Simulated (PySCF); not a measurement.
System: zinc-blende GaP. Method: evGW@PBE (PySCF, GTH pseudopotentials, Gaussian basis).

The same calculation (at the measured cell, 20.240 Å³/atom) with different numerical settings; throughout: k mesh 2×2×2:

| run | basis | gap over the k-points evaluated (eV) | rough time |
|---|---|---|---|
| 1 | DZ | 2.003 | 6 core-min |
| 2 | TZ | 1.964 | 20 core-min |
| 3 | QZ | 2.016 | 60 core-min |

In the column gap over the k-points evaluated (eV) the first row differs from the last by -0.013 and the next to last by -0.052.

The k-points evaluated are Γ, X and L. The last row is no converged limit: the 2×2×2 mesh is coarse for GW and not extrapolated, and its finite-size error can exceed the differences between these bases.

Spin–orbit coupling is not included.
